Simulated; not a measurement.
Program: an electronic-structure code.

input.yaml

```yaml
crystal:
  periodic: [false, false, false]
  atoms:
    - { symbol: O, position_ang: [-1.120383, 0.257639, -1.457843] }
    - { symbol: P, position_ang: [-0.426228, 1.128043, -0.209319] }
    - { symbol: Si, position_ang: [0.556865, -0.621674, 0.841416] }
    - { symbol: H, position_ang: [-1.984547, 0.60885, -1.660927] }
    - { symbol: H, position_ang: [0.773643, 1.55315, -0.84155] }
    - { symbol: H, position_ang: [1.498965, -0.07681, 1.849498] }
    - { symbol: H, position_ang: [1.28605, -1.496919, -0.104214] }
    - { symbol: H, position_ang: [-0.970383, 0.357639, -1.457843] }
basis:
  gaussian: { orbitals: def2-SVP }
hamiltonian:
  xc: { name: BHLYP }
  dispersion: d4
neb:
  order_check: false
  images: 5
  f_tol: 0.05
  max_iterations: 8
  spring: 20.0
  final_atoms:
    - { symbol: O, position_ang: [-1.02884175, -0.18692839, -1.98159743] }
    - { symbol: P, position_ang: [-0.48191058, 0.59971064, -0.84613621] }
    - { symbol: Si, position_ang: [0.47755966, -0.67250629, 0.7725744] }
    - { symbol: H, position_ang: [-1.38710728, 1.43348483, -0.13960149] }
    - { symbol: H, position_ang: [0.50295188, 1.57567918, -1.14821759] }
    - { symbol: H, position_ang: [0.99964887, 0.20736063, 1.84425993] }
    - { symbol: H, position_ang: [1.57297979, -1.4365374, 0.14290613] }
    - { symbol: H, position_ang: [-0.56328259, -1.57746419, 1.29991226] }
  initial_path: idpp
```

Launched with:

```bash
$ dft run input.yaml --threads 1 --pin off --max-ram 2048MiB --backend cpu --events-out ev --progress --plain --runs-dir out
```

Q: What happens when this is run, and what is wrong with the input?

A: The last atom was typed 0.18 Å from the first. The program accepted the input, but its numbers aren't properties of this system. It did not converge within its limit.

```
WARN: NEB end point (image 0): max|allowed force component| = 2.236e3 eV/Å (the criterion of neb.relax_end_points is 1.000e-2). That is over neb.f_tol: it is no minimum, so the barrier can be far off. Relax it first
NEB end point (image 6): max|allowed force component| = 1.611e-2 eV/Å (the criterion of neb.relax_end_points is 1.000e-2)
NEB iter   1: max|band force component| = 1.271e1 eV/Å  barrier→ = 0.0000 eV  barrier← = 289.5259 eV  Δτ_max = 0.2000 Å  (189 SCF iters)
NEB iter   2: max|band force component| = 6.193e0 eV/Å  barrier→ = 0.0000 eV  barrier← = 289.5259 eV  Δτ_max = 0.2000 Å  (162 SCF iters)
NEB iter   3: max|band force component| = 5.205e0 eV/Å  barrier→ = 0.0000 eV  barrier← = 289.5259 eV  Δτ_max = 0.1039 Å  (143 SCF iters)
NEB iter   4: max|band force component| = 3.727e0 eV/Å  barrier→ = 0.0000 eV  barrier← = 289.5259 eV  Δτ_max = 0.1011 Å  (137 SCF iters)
NEB iter   5: max|band force component| = 3.881e0 eV/Å  barrier→ = 0.0000 eV  barrier← = 289.5259 eV  Δτ_max = 0.0998 Å  (138 SCF iters)
NEB iter   6: max|band force component| = 5.471e0 eV/Å  barrier→ = 0.0000 eV  barrier← = 289.5259 eV  Δτ_max = 0.0999 Å  (137 SCF iters)
NEB iter   7: max|band force component| = 4.600e0 eV/Å  barrier→ = 0.0000 eV  barrier← = 289.5259 eV  Δτ_max = 0.2000 Å  (134 SCF iters)
NEB iter   8: max|band force component| = 4.352e0 eV/Å  barrier→ = 0.0000 eV  barrier← = 289.5259 eV  Δτ_max = 0.1946 Å  (139 SCF iters)
Error: NEB band did not converge after 8 iterations: max|band force component| = 4.35e0 eV/Å (threshold 5.0e-2); raise `neb.max_iterations` in a new run, which can start from the last band evaluated (`neb.initial_path`, with `crystal.atoms` and `neb.final_atoms` set to its first and last images), …
```

The BHLYP-D4/def2-SVP path search behind this (8 atoms in its input) lasted 77 s of wall time on one thread of Arm Neoverse V2, with a peak memory of 0.16 GiB. The host was shared with other jobs. The program was a development build.
